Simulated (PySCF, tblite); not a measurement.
# C3H7N: changes of charge

Wanted: changes of charge for C3H7N (`C1CNC1`).

Programs: tblite 0.8.0 and PySCF 2.14.0, with routines of our own; each step states its level. All values are computed. Atoms count from 0.

## 1. The starting structure

11 atoms, charge 0, multiplicity 1; geometry from: start built from the parent or by distance geometry.

## 2. Geometry optimisation with GFN2-xTB

The job: settings as JSON, then the geometry in Å.

```
{"job": {"kind": "relax", "xc": "GFN2-xTB", "basis": "xTB"}, "charge": 0, "multiplicity": 1}
C     -0.057800     0.865300    -0.052000
C      1.001300    -0.185900    -0.179200
N      0.082000    -1.020600     0.605400
C     -0.955300    -0.347000    -0.247200
H     -0.128300     1.278100     1.000200
H     -0.106800     1.594900    -0.872200
H      1.077200    -0.603700    -1.184400
H      1.963300     0.046600     0.361000
H     -0.006900    -0.594800     1.563400
H     -1.960700    -0.307400     0.228800
H     -0.897300    -0.720200    -1.275800
```

Run with:

```
$ OMP_NUM_THREADS=1 python redox_run.py task.json out
```

This one command runs all jobs of the session in turn.

What it wrote:

```text
step      E/eV     max force
  0    -349.32390    3.184
  1    -349.61986    1.324
  2    -349.76506    1.050
  3    -349.91007    0.756
  4    -349.94475    0.706
  5    -350.00683    0.684
  6    -350.05418    0.593
  7    -350.09327    0.549
  8    -350.11645    0.501
  9    -350.14551    0.485
 10    -350.18105    0.650
 11    -350.22553    0.689
 12    -350.27177    0.519
 13    -350.30496    0.307
 14    -350.32369    0.315
 15    -350.33794    0.289
 16    -350.34884    0.258
 17    -350.35694    0.255
 18    -350.36418    0.256
 19    -350.35646    0.784
 20    -350.37495    0.241
 21    -350.37872    0.200
 22    -350.38719    0.191
 23    -350.39003    0.185
 24    -350.39887    0.221
 25    -350.40670    0.184
 26    -350.40743    0.310
 27    -350.41287    0.120
 28    -350.41460    0.094
 29    -350.41669    0.112
 30    -350.41779    0.128
 31    -350.42037    0.144
 32    -350.42164    0.069
 33    -350.42216    0.047
 34    -350.42229    0.041
 35    -350.42240    0.029
 36    -350.42251    0.012
 37    -350.42253    0.015
 38    -350.42256    0.012
 39    -350.42257    0.011
 40    -350.42258    0.006
```

Step by step: (not every step is listed)

```csv
step,energy from step 0 (eV),largest force (eV/Å)
0,0.0000,3.1843
1,-0.2960,1.3235
2,-0.4412,1.0504
3,-0.5862,0.7563
4,-0.6209,0.7063
5,-0.6829,0.6843
6,-0.7303,0.5926
7,-0.7694,0.5494
8,-0.7926,0.5010
10,-0.8572,0.6495
12,-0.9479,0.5195
14,-0.9998,0.3152
16,-1.0249,0.2585
18,-1.0403,0.2562
20,-1.0511,0.2410
22,-1.0633,0.1910
24,-1.0750,0.2210
26,-1.0835,0.3102
28,-1.0907,0.0943
30,-1.0939,0.1285
32,-1.0977,0.0695
34,-1.0984,0.0406
35,-1.0985,0.0292
36,-1.0986,0.0122
37,-1.0986,0.0151
38,-1.0987,0.0116
39,-1.0987,0.0107
40,-1.0987,0.0062
```

Distances of close pairs at the start and the end, largest changes first:

```
 bond  before (Å)  after (Å)  change (Å)
C0–H4       1.132      1.087      -0.046
N2–H8       1.052      1.013      -0.039
N2–C3       1.502      1.465      -0.037
C0–C1       1.498      1.534      +0.037
C1–H7       1.128      1.096      -0.031
C3–H9       1.113      1.096      -0.017
C0–C3       1.521      1.534      +0.013
C0–H5       1.099      1.086      -0.013
```

The next job starts from the end point, and lists it.

## 3. Vibrational analysis with GFN2-xTB

The job: settings as JSON, then the geometry in Å.

```
{"job": {"kind": "ir", "xc": "GFN2-xTB", "basis": "xTB"}, "charge": 0, "multiplicity": 1}
C     -0.062788     0.903641    -0.354826
C      1.058672    -0.058344     0.058549
N      0.096253    -1.163160     0.042061
C     -1.034362    -0.232314    -0.008659
H     -0.156527     1.812944     0.233084
H     -0.050084     1.150351    -1.412321
H      1.872445    -0.200565    -0.655761
H      1.483510     0.172517     1.042482
H      0.124191    -1.797446     0.831862
H     -1.554192    -0.078893     0.944257
H     -1.766269    -0.503391    -0.772656
```

What it wrote:

```text
mode    cm-1     km/mol
  1     158.9      3.23
  2     687.3     48.07
  3     778.0     14.89
  4     837.7      0.00
  5     892.5     26.84
  6    1009.5      0.05
  7    1028.5      0.18
  8    1060.4      3.36
  9    1097.6     16.94
 10    1108.0     10.06
 11    1140.5     13.37
 12    1170.5      0.67
 13    1176.8      1.51
 14    1239.4      3.25
 15    1247.7      4.32
 16    1283.9      3.58
 17    1311.7     20.74
 18    1465.8      0.29
 19    1484.2      7.17
 20    1496.1      0.97
 21    2890.8     36.33
 22    2893.4    121.29
 23    2959.1     11.43
 24    2961.3    106.23
 25    3022.4     53.52
 26    3038.0     36.63
 27    3384.6     22.17
ZPE 256.148  H(298)-E 269.285  G(298)-E 187.505 kJ/mol  S 274.29 J/(mol K)
```

The strongest bands and the atoms that carry them (share of the mass-weighted mode):

```csv
cm⁻¹,km/mol,atoms
687,48.1,"N2 29 %, H8 23 %"
892,26.8,"H8 28 %, C1 16 %, C3 16 %, C0 15 %"
2891,36.3,"H7 50 %, H9 39 %"
2893,121.3,"H9 49 %, H7 38 %"
2961,106.2,"H6 58 %, H10 31 %"
3022,53.5,H4 91 %
3038,36.6,H5 91 %
3385,22.2,H8 93 %
```

## 4. Optimising the geometry at PBE0-D3(BJ)/def2-SVP

Settings changed since step 3:

```diff
@@ -1,2 +1,2 @@
-{"job": {"kind": "ir", "xc": "GFN2-xTB", "basis": "xTB"}, "charge": 0, "multiplicity": 1}
+{"job": {"xc": "PBE0", "basis": "def2-SVP", "d3": "d3bj", "grid": 1, "kind": "geom"}, "charge": 0, "multiplicity": 1}
 C     -0.062788     0.903641    -0.354826
```

What it wrote:

```text
step   0  E = -172.91150802  max force = 0.008168
step   1  E = -172.91267119  max force = 0.001986
step   2  E = -172.91276336  max force = 0.000585
step   3  E = -172.91277360  max force = 0.000195
optimisation converged
```

Run time: 8.5 s. Hardware: 1 thread of Arm Neoverse V2, shared host.

Step by step:

```csv
step,energy from step 0 (eV),largest force component (eV/Å)
0,0.0000,0.4200
1,-0.0317,0.1021
2,-0.0342,0.0301
3,-0.0344,0.0100
```

Distances of close pairs at the start and the end, largest changes first:

| bond | before (Å) | after (Å) | change (Å) |
| --- | --- | --- | --- |
| C0–H5 | 1.086 | 1.099 | +0.013 |
| C3–H9 | 1.096 | 1.109 | +0.013 |
| C1–H7 | 1.096 | 1.109 | +0.013 |
| C1–H6 | 1.092 | 1.104 | +0.012 |
| C0–H4 | 1.087 | 1.098 | +0.012 |
| C3–H10 | 1.092 | 1.104 | +0.012 |
| C0–C1 | 1.534 | 1.539 | +0.004 |
| C0–C3 | 1.534 | 1.539 | +0.004 |

The next job starts from the end point, and lists it.

```
                         at the end point                  value
  point group (found at 0.08 Å tolerance)                     Cs
rotational constants (GHz, main isotopes)  11.586, 11.536, 6.691
                        dipole moment (D)                   1.16
```

## 5. Harmonic vibrations (C3H7N): PBE0-D3(BJ)/def2-SVP

The job: settings as JSON, then the geometry in Å.

```
{"job": {"xc": "PBE0", "basis": "def2-SVP", "d3": "d3bj", "grid": 2, "kind": "hessian"}, "charge": 0, "multiplicity": 1}
C     -0.061553     0.904133    -0.371421
C      1.052104    -0.058297     0.076626
N      0.097321    -1.161097    -0.042997
C     -1.029511    -0.228854     0.011587
H     -0.156666     1.860895     0.159803
H     -0.042713     1.089076    -1.454700
H      1.949891    -0.140100    -0.560226
H      1.384310     0.155919     1.112899
H      0.134106    -1.882755     0.672467
H     -1.455917    -0.076984     1.024103
H     -1.860619    -0.452620    -0.679421
```

What it wrote:

```text
coarse grid: 8664 points
cycle   1  E = -172.8667252717  dE =  3.744e-01  |g| = 2.972e-01  |ddm| = 3.242e+00
cycle   2  E = -172.8610251941  dE =  5.700e-03  |g| = 3.505e-01  |ddm| = 7.515e-01
cycle   3  E = -172.8900470522  dE = -2.902e-02  |g| = 3.749e-02  |ddm| = 4.017e-01
cycle   4  E = -172.8902997495  dE = -2.527e-04  |g| = 1.291e-02  |ddm| = 4.091e-02
cycle   5  E = -172.8903328820  dE = -3.313e-05  |g| = 5.029e-03  |ddm| = 1.663e-02
cycle   6  E = -172.8903385631  dE = -5.681e-06  |g| = 3.785e-04  |ddm| = 5.063e-03
final grid: 82224 points
cycle   7  E = -172.9127700935  dE = -1.602e-05  |g| = 6.971e-03  |ddm| = 2.515e-02
cycle   8  E = -172.9127642828  dE =  5.811e-06  |g| = 8.589e-03  |ddm| = 1.612e-02
cycle   9  E = -172.9127827652  dE = -1.848e-05  |g| = 3.677e-04  |ddm| = 8.792e-03
cycle  10  E = -172.9127827893  dE = -2.406e-08  |g| = 1.677e-04  |ddm| = 4.430e-04
cycle  11  E = -172.9127827951  dE = -5.864e-09  |g| = 1.944e-05  |ddm| = 1.644e-04
cycle  12  E = -172.9127827952  dE = -8.890e-11  |g| = 1.508e-06  |ddm| = 3.281e-05
converged SCF energy = -172.9127827952

mode    cm-1
  1     214.9
  2     638.6
  3     749.6
  4     844.1
  5     931.5
  6     958.4
  7     980.3
  8    1067.4
  9    1092.7
 10    1134.6
 11    1163.0
 12    1197.4
 13    1209.8
 14    1267.3
 15    1276.6
 16    1364.5
 17    1393.6
 18    1457.9
 19    1489.4
 20    1522.6
 21    2993.8
 22    3000.7
 23    3080.2
 24    3081.0
 25    3105.9
 26    3173.6
 27    3576.3
ZPE 262.973  H(298)-E 275.920  G(298)-E 194.728 kJ/mol  S 272.32 J/(mol K)
```

It took 1.9 min on 1 thread of Arm Neoverse V2, shared host; peak memory 1.4 GiB.

Zero-point energy 262.97 kJ/mol (xTB gave 256.15).

## 6. Single point (C3H7N): wB97X-D3(BJ)/ma-def2-TZVP

Geometry: PBE0-D3(BJ)/def2-SVP.

Settings changed since step 5:

```diff
@@ -1,2 +1,2 @@
-{"job": {"xc": "PBE0", "basis": "def2-SVP", "d3": "d3bj", "grid": 2, "kind": "hessian"}, "charge": 0, "multiplicity": 1}
+{"job": {"kind": "sp", "xc": "wB97X", "basis": "ma-def2-TZVP", "d3": "d3bj", "grid": 2}, "charge": 0, "multiplicity": 1}
 C     -0.061553     0.904133    -0.371421
```

What it wrote:

```text
coarse grid: 8664 points
cycle   1  E = -173.3846755701  dE =  5.930e-01  |g| = 2.740e-01  |ddm| = 2.239e+00
cycle   2  E = -173.3963395153  dE = -1.166e-02  |g| = 2.010e-01  |ddm| = 4.193e-01
cycle   3  E = -173.4037245520  dE = -7.385e-03  |g| = 4.156e-02  |ddm| = 1.646e-01
cycle   4  E = -173.4041073136  dE = -3.828e-04  |g| = 9.040e-03  |ddm| = 3.987e-02
cycle   5  E = -173.4041311509  dE = -2.384e-05  |g| = 2.962e-03  |ddm| = 1.311e-02
cycle   6  E = -173.4041341501  dE = -2.999e-06  |g| = 7.997e-04  |ddm| = 3.991e-03
final grid: 82224 points
cycle   7  E = -173.3908205811  dE = -3.683e-05  |g| = 2.492e-03  |ddm| = 3.993e-02
cycle   8  E = -173.3908215475  dE = -9.663e-07  |g| = 1.695e-03  |ddm| = 5.057e-03
cycle   9  E = -173.3908221979  dE = -6.504e-07  |g| = 2.437e-04  |ddm| = 1.315e-03
cycle  10  E = -173.3908222237  dE = -2.578e-08  |g| = 5.065e-05  |ddm| = 7.847e-04
cycle  11  E = -173.3908222257  dE = -2.044e-09  |g| = 2.118e-05  |ddm| = 2.211e-04
converged SCF energy = -173.3908222257
```

It took 5.8 s on 1 thread of Arm Neoverse V2, shared host; peak memory 0.61 GiB.

## 7. Single point (C₃H₇N+ (doublet)): wB97X-D3(BJ)/ma-def2-TZVP

Geometry: PBE0-D3(BJ)/def2-SVP, that of another charge or spin state.

Settings changed since step 6:

```diff
@@ -1,2 +1,2 @@
-{"job": {"kind": "sp", "xc": "wB97X", "basis": "ma-def2-TZVP", "d3": "d3bj", "grid": 2}, "charge": 0, "multiplicity": 1}
+{"job": {"kind": "sp", "xc": "wB97X", "basis": "ma-def2-TZVP", "d3": "d3bj", "grid": 2}, "charge": 1, "multiplicity": 2}
 C     -0.061553     0.904133    -0.371421
```

What it wrote:

```text
final grid: 82224 points
cycle   1  E = -173.0017756030  dE = -9.113e-03  |g| = 3.832e-01  |ddm| = 4.941e-01
cycle   2  E = -173.0011298916  dE =  6.457e-04  |g| = 3.821e-01  |ddm| = 3.752e-01
cycle   3  E = -173.0611872123  dE = -6.006e-02  |g| = 1.784e-02  |ddm| = 2.034e-01
cycle   4  E = -173.0616101999  dE = -4.230e-04  |g| = 1.283e-02  |ddm| = 2.594e-02
cycle   5  E = -173.0618227224  dE = -2.125e-04  |g| = 5.377e-03  |ddm| = 1.647e-02
cycle   6  E = -173.0619268831  dE = -1.042e-04  |g| = 1.733e-03  |ddm| = 1.657e-02
cycle   7  E = -173.0619395174  dE = -1.263e-05  |g| = 5.264e-04  |ddm| = 6.424e-03
cycle   8  E = -173.0619406468  dE = -1.129e-06  |g| = 2.395e-04  |ddm| = 1.784e-03
cycle   9  E = -173.0619408638  dE = -2.170e-07  |g| = 1.365e-04  |ddm| = 5.864e-04
cycle  10  E = -173.0619409584  dE = -9.464e-08  |g| = 6.756e-05  |ddm| = 4.730e-04
cycle  11  E = -173.0619409780  dE = -1.960e-08  |g| = 2.981e-05  |ddm| = 2.142e-04
cycle  12  E = -173.0619409814  dE = -3.380e-09  |g| = 1.289e-05  |ddm| = 1.014e-04
converged SCF energy = -173.0619409814
```

Wall time 15 s (1 thread of Arm Neoverse V2, shared host); peak memory 0.67 GiB.

## 8. Relaxing the molecule with GFN2-xTB

This step treats C₃H₇N+ (doublet), labelled `C1C[NH+]C1` (the label fixes atoms and charge, not where charge and spin sit).

The job: settings as JSON, then the geometry in Å.

```
{"job": {"kind": "relax", "xc": "GFN2-xTB", "basis": "xTB"}, "charge": 1, "multiplicity": 2}
C     -0.045300     0.898000    -0.376700
C      1.041400    -0.049600     0.053600
N      0.114800    -1.168700    -0.039800
C     -1.032000    -0.214200    -0.009000
H     -0.159900     1.857100     0.171100
H     -0.053700     1.087400    -1.463500
H      1.950300    -0.134300    -0.571200
H      1.395800     0.164900     1.117900
H      0.143100    -1.889600     0.671200
H     -1.465300    -0.079700     1.029400
H     -1.867500    -0.456600    -0.686300
```

What it wrote:

```text
step      E/eV     max force
  0    -336.98320    3.092
  1    -337.15004    1.897
  2    -337.26463    0.885
  3    -337.29475    0.530
  4    -337.32566    0.506
  5    -337.34726    0.493
  6    -337.37351    0.471
  7    -337.39655    0.497
  8    -337.41806    0.442
  9    -337.43569    0.464
 10    -337.45086    0.374
 11    -337.46348    0.240
 12    -337.46926    0.358
 13    -337.47303    0.232
 14    -337.47568    0.154
 15    -337.47790    0.086
 16    -337.47834    0.082
 17    -337.47917    0.065
 18    -337.47968    0.068
 19    -337.48034    0.073
 20    -337.48099    0.087
 21    -337.48207    0.128
 22    -337.48381    0.152
 23    -337.48633    0.144
 24    -337.48896    0.154
 25    -337.49095    0.116
 26    -337.49221    0.092
 27    -337.49333    0.108
 28    -337.49424    0.072
 29    -337.49478    0.065
 30    -337.49510    0.053
 31    -337.49533    0.040
 32    -337.49548    0.029
 33    -337.49554    0.016
 34    -337.49556    0.011
 35    -337.49557    0.014
 36    -337.49559    0.011
 37    -337.49561    0.013
 38    -337.49563    0.011
 39    -337.49564    0.009
```

The steps of the relaxation: (not every step is listed)

```csv
step,energy from step 0 (eV),largest force (eV/Å)
0,0.0000,3.0920
1,-0.1668,1.8973
2,-0.2814,0.8850
3,-0.3116,0.5297
4,-0.3425,0.5061
5,-0.3641,0.4935
6,-0.3903,0.4706
7,-0.4133,0.4965
8,-0.4349,0.4423
10,-0.4677,0.3741
12,-0.4861,0.3579
14,-0.4925,0.1537
16,-0.4951,0.0824
18,-0.4965,0.0677
20,-0.4978,0.0874
22,-0.5006,0.1523
24,-0.5058,0.1544
26,-0.5090,0.0920
28,-0.5110,0.0716
30,-0.5119,0.0530
32,-0.5123,0.0291
34,-0.5124,0.0108
35,-0.5124,0.0144
36,-0.5124,0.0114
37,-0.5124,0.0127
38,-0.5124,0.0114
39,-0.5124,0.0091
```

Distances of close pairs at the start and the end, largest changes first:

```
 bond  before (Å)  after (Å)  change (Å)
N2–C3       1.492      1.409      -0.084
C1–N2       1.456      1.409      -0.047
C1–H7       1.142      1.100      -0.042
C3–H9       1.133      1.101      -0.033
C0–C1       1.505      1.529      +0.024
C0–H4       1.110      1.088      -0.022
C0–H5       1.103      1.088      -0.015
C1–H6       1.106      1.100      -0.006
```

The final coordinates are the input of the step that follows.

## 9. Infrared spectrum with GFN2-xTB

The job: settings as JSON, then the geometry in Å.

```
{"job": {"kind": "ir", "xc": "GFN2-xTB", "basis": "xTB"}, "charge": 1, "multiplicity": 2}
C     -0.066432     0.927374    -0.328589
C      1.051132    -0.038450     0.065820
N      0.077470    -1.017848     0.342675
C     -1.028281    -0.213735     0.003960
H     -0.160128     1.813282     0.296774
H     -0.062709     1.244821    -1.369763
H      1.767617    -0.319391    -0.720679
H      1.671797     0.242912     0.929877
H      0.148204    -1.971647     0.669582
H     -1.736972    -0.045436     0.829035
H     -1.640098    -0.607225    -0.821899
```

What it wrote:

```text
mode    cm-1     km/mol
  1     215.1      2.54
  2     361.1    147.34
  3     685.6      0.00
  4     719.9     38.42
  5     838.5      2.26
  6     957.2      0.00
  7     984.4     67.95
  8     997.1     62.98
  9     998.0      0.06
 10    1032.9      0.00
 11    1036.4      1.63
 12    1047.8     38.44
 13    1165.7     11.16
 14    1187.8      4.96
 15    1210.6     40.91
 16    1251.9     10.45
 17    1276.0     98.62
 18    1352.1    151.76
 19    1362.2      7.66
 20    1413.2     52.09
 21    2837.3     49.11
 22    2841.9      1.29
 23    2887.8     82.44
 24    2895.0      0.83
 25    3017.3      9.28
 26    3029.8     17.20
 27    3404.5     81.57
ZPE 245.277  H(298)-E 259.220  G(298)-E 176.619 kJ/mol  S 277.04 J/(mol K)
```

Which atoms move in the most intense modes:

```
cm⁻¹  km/mol                                atoms
 361   147.3                     H8 76 %, N2 18 %
 984    68.0   H8 26 %, C3 16 %, C1 16 %, C0 14 %
 997    63.0  C0 31 %, H6 13 %, H10 13 %, H7 12 %
1276    98.6   N2 26 %, H8 17 %, C1 13 %, C3 13 %
1352   151.8  N2 21 %, H6 18 %, H7 18 %, H10 17 %
1413    52.1                     H5 39 %, H4 39 %
2888    82.4  H10 29 %, H9 28 %, H6 19 %, H7 19 %
3404    81.6                              H8 93 %
```

## 10. Relaxing the molecule at PBE0-D3(BJ)/def2-SVP

This step treats C3H7N+ (doublet), labelled `C1C[NH+]C1` (the label fixes atoms and charge, not where charge and spin sit).

Settings changed since step 9:

```diff
@@ -1,2 +1,2 @@
-{"job": {"kind": "ir", "xc": "GFN2-xTB", "basis": "xTB"}, "charge": 1, "multiplicity": 2}
+{"job": {"xc": "PBE0", "basis": "def2-SVP", "d3": "d3bj", "grid": 1, "kind": "geom"}, "charge": 1, "multiplicity": 2}
 C     -0.066432     0.927374    -0.328589
```

What it wrote:

```text
step   0  E = -172.61766854  max force = 0.014523
step   1  E = -172.61967826  max force = 0.003486
step   2  E = -172.61970784  max force = 0.000237
step   3  E = -172.61970770  max force = 0.000028
optimisation converged
```

It took 12 s on 1 thread of Arm Neoverse V2, shared host.

Along the way:

| step | energy from step 0 (eV) | largest force component (eV/Å) |
| --- | --- | --- |
| 0 | 0.0000 | 0.7468 |
| 1 | -0.0547 | 0.1793 |
| 2 | -0.0555 | 0.0122 |
| 3 | -0.0555 | 0.0014 |

Distances of close pairs at the start and the end, largest changes first:

| bond | before (Å) | after (Å) | change (Å) |
| --- | --- | --- | --- |
| C1–N2 | 1.409 | 1.433 | +0.025 |
| N2–C3 | 1.409 | 1.433 | +0.025 |
| N2–H8 | 1.011 | 1.028 | +0.017 |
| C0–C1 | 1.529 | 1.541 | +0.012 |
| C0–C3 | 1.529 | 1.541 | +0.012 |
| C0–H4 | 1.088 | 1.097 | +0.009 |
| C0–H5 | 1.088 | 1.097 | +0.009 |
| C1–H6 | 1.100 | 1.109 | +0.009 |

The final coordinates are the input of the step that follows.

```csv
at the end point,value
point group (found at 0.08 Å tolerance),C2v
"rotational constants (GHz, main isotopes)","11.733, 11.588, 6.555"
⟨S²⟩,0.755
```

## 11. Harmonic vibrations (C3H7N+ (doublet), C1C[NH+]C1): PBE0-D3(BJ)/def2-SVP

The job: settings as JSON, then the geometry in Å.

```
{"job": {"xc": "PBE0", "basis": "def2-SVP", "d3": "d3bj", "grid": 2, "kind": "hessian"}, "charge": 1, "multiplicity": 2}
C     -0.067449     0.947407    -0.337847
C      1.065402    -0.020274     0.054470
N      0.076557    -1.016715     0.343555
C     -1.045749    -0.193594     0.001152
H     -0.156603     1.834906     0.301074
H     -0.066009     1.254733    -1.391125
H      1.771985    -0.349245    -0.734542
H      1.682650     0.225645     0.942447
H      0.147636    -1.985589     0.678757
H     -1.738736    -0.054923     0.855855
H     -1.648632    -0.630325    -0.820939
```

What it wrote:

```text
coarse grid: 8664 points
cycle   1  E = -172.5721909170  dE =  7.080e-01  |g| = 2.123e-01  |ddm| = 2.291e+00
cycle   2  E = -172.5586515374  dE =  1.354e-02  |g| = 2.861e-01  |ddm| = 5.010e-01
cycle   3  E = -172.5977543344  dE = -3.910e-02  |g| = 3.826e-02  |ddm| = 2.423e-01
cycle   4  E = -172.5983857237  dE = -6.314e-04  |g| = 1.935e-02  |ddm| = 4.454e-02
cycle   5  E = -172.5986090229  dE = -2.233e-04  |g| = 6.577e-03  |ddm| = 2.148e-02
cycle   6  E = -172.5986447784  dE = -3.576e-05  |g| = 1.293e-03  |ddm| = 1.078e-02
cycle   7  E = -172.5986468681  dE = -2.090e-06  |g| = 4.421e-04  |ddm| = 2.815e-03
final grid: 82224 points
cycle   8  E = -172.6197176143  dE = -1.909e-05  |g| = 3.631e-03  |ddm| = 1.322e-02
cycle   9  E = -172.6197162797  dE =  1.335e-06  |g| = 4.072e-03  |ddm| = 6.947e-03
cycle  10  E = -172.6197246623  dE = -8.383e-06  |g| = 2.006e-04  |ddm| = 3.609e-03
cycle  11  E = -172.6197246783  dE = -1.599e-08  |g| = 1.282e-04  |ddm| = 2.626e-04
cycle  12  E = -172.6197246855  dE = -7.228e-09  |g| = 2.403e-05  |ddm| = 1.029e-04
cycle  13  E = -172.6197246863  dE = -7.512e-10  |g| = 8.534e-06  |ddm| = 5.053e-05
cycle  14  E = -172.6197246863  dE = -6.111e-11  |g| = 5.524e-06  |ddm| = 1.691e-05
converged SCF energy = -172.6197246863

mode    cm-1
  1     160.7
  2     483.3
  3     651.0
  4     742.0
  5     849.9
  6     926.7
  7     957.7
  8     996.1
  9    1013.4
 10    1073.5
 11    1082.7
 12    1162.8
 13    1171.9
 14    1251.5
 15    1259.2
 16    1315.9
 17    1328.6
 18    1371.7
 19    1414.6
 20    1460.0
 21    3005.5
 22    3020.9
 23    3058.0
 24    3064.8
 25    3138.2
 26    3210.9
 27    3513.6
ZPE 255.313  H(298)-E 269.124  G(298)-E 186.394 kJ/mol  S 277.48 J/(mol K)
```

Run time: 4.7 min. Hardware: 1 thread of Arm Neoverse V2, shared host; peak memory 1.5 GiB.

Zero-point energy 255.31 kJ/mol (xTB gave 245.28).

(Continued in part 2 of 2.)
